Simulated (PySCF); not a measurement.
# CCSDTQ/STO-6G run of BH3F− (SMILES [H][B-]([H])([H])F)

What is the energy change on altering one bond length of BH3F− at CCSDTQ/STO-6G? Input form: a Python script.

Program for the calculation: PySCF 2.14.0.

8 further runs of the same task are left out: 8 set aside as unsound or not needed.

## (1) Starting point

The species is BH3F− (5 atoms), meant as a singlet with charge -1. As SMILES, `[H][B-]([H])([H])F`. Geometry: relaxed at GFN2-xTB.

Bond lengths: B1–F2 1.447 Å, B1–H3 1.227 Å, B1–H4 1.228 Å, B1–H5 1.226 Å. Angles: F2–B1–H3 108.4°, F2–B1–H4 108.4°, F2–B1–H5 108.4°, H3–B1–H4 110.5°, H3–B1–H5 110.6°, H4–B1–H5 110.5°.

## (2) The energy at CCSDTQ/STO-6G

input.py

```python
from pyscf import gto, cc

mol = gto.M(
    atom=[
    ('B', (-0.000350, 0.000360, -0.057130)),
    ('F', (0.012500, -0.020940, 1.389230)),
    ('H', (1.160070, 0.011720, -0.454270)),
    ('H', (-0.590550, 1.012650, -0.424140)),
    ('H', (-0.581670, -1.003790, -0.453700)),
],
    verbose=4,
    charge=-1,
    basis='sto-6g',
    max_memory=1860,
)

mf = mol.RHF()
mf.conv_tol = 1e-10
mf.kernel()
if not mf.converged:
    mf = mf.newton().run(mf.mo_coeff, mf.mo_occ)

mycc = cc.CCSDTQ(mf, frozen=2)
mycc.kernel()
energy = mycc.e_tot
print('E(%s) = %.9f' % ('CCSDTQ', energy))
```

Launch:

```sh
OMP_NUM_THREADS=1 python input.py
```

Output:

```text
PySCF version 2.14.0

[... 53 lines left out ...]
converged SCF energy = -125.235999913
[... 22 lines left out ...]
Init t2, MP2 energy = -125.290360463996  E_corr(MP2) -0.054360550997
[... 12 lines left out ...]
RCCSDTQ converged
[... 3 lines left out ...]
E(CCSDTQ) = -125.312231329
```

It took 8.1 s on 1 thread of Arm Neoverse N1, shared host; peak memory 0.13 GiB.

## (3) The distorted shape at the same level

input.py

```python
from pyscf import gto, cc

mol = gto.M(
    atom=[
    ('B', (-0.002920, 0.004620, -0.346413)),
    ('F', (0.012500, -0.020940, 1.389230)),
    ('H', (1.157500, 0.015980, -0.743553)),
    ('H', (-0.593120, 1.016910, -0.713423)),
    ('H', (-0.584240, -0.999530, -0.742983)),
],
    basis='sto-6g',
    verbose=4,
    max_memory=1860,
    charge=-1,
)

mf = mol.RHF()
mf.conv_tol = 1e-10
mf.kernel()
if not mf.converged:
    mf = mf.newton().run(mf.mo_coeff, mf.mo_occ)

mycc = cc.CCSDTQ(mf, frozen=2)
mycc.kernel()
e_tot = mycc.e_tot
print('E = %.10f Eh' % e_tot)
```

Launch:

```sh
OMP_NUM_THREADS=1 python input.py
```

Output:

```text
PySCF version 2.14.0

[... 55 lines left out ...]
converged SCF energy = -125.185491038311
[... 22 lines left out ...]
Init t2, MP2 energy = -125.246776858380  E_corr(MP2) -0.061285820069
[... 14 lines left out ...]
RCCSDTQ converged
[... 3 lines left out ...]
E = -125.2744211874 Eh
```

Run time: 11 s. Hardware: 1 thread of Arm Neoverse N1, shared host; peak memory 0.13 GiB.

## (4) Summary of results

Level: CCSDTQ/STO-6G, 2 core orbitals frozen.

| quantity | value |
| --- | --- |
| first shape: total energy | -125.31223 Eh |
| first shape: HOMO energy (Hartree–Fock orbitals) | -1.05 eV |
| first shape: LUMO energy (Hartree–Fock orbitals) | 26.32 eV |
| first shape: HOMO–LUMO gap (to an unbound level, set by the basis) | 27.37 eV |
| first shape: correlation energy (2 core orbitals frozen) | -76.2 mEh |
| first shape: T1 diagnostic | 0.006 |
| distorted shape: total energy | -125.27442 Eh |
| distorted shape: HOMO energy (Hartree–Fock orbitals) | -1.41 eV |
| distorted shape: LUMO energy (Hartree–Fock orbitals) | 21.31 eV |
| distorted shape: HOMO–LUMO gap (to an unbound level, set by the basis) | 22.72 eV |
| distorted shape: correlation energy (2 core orbitals frozen) | -88.9 mEh |
| distorted shape: T1 diagnostic | 0.011 |
| energy change with the B1–F2 bond stretched from 1.447 to 1.736 Å | 1.029 eV |

**Reading.** With the B1–F2 bond stretched from 1.447 to 1.736 Å the energy rises by 1.03 eV (99 kJ/mol). The first shape isn't relaxed at this level, so the change isn't measured from a minimum. The minimal basis adds a large error of its own. Mulliken charges (first shape) of the mean-field density run from -0.37 on F2 to +0.07 on B1; they depend strongly on the basis.
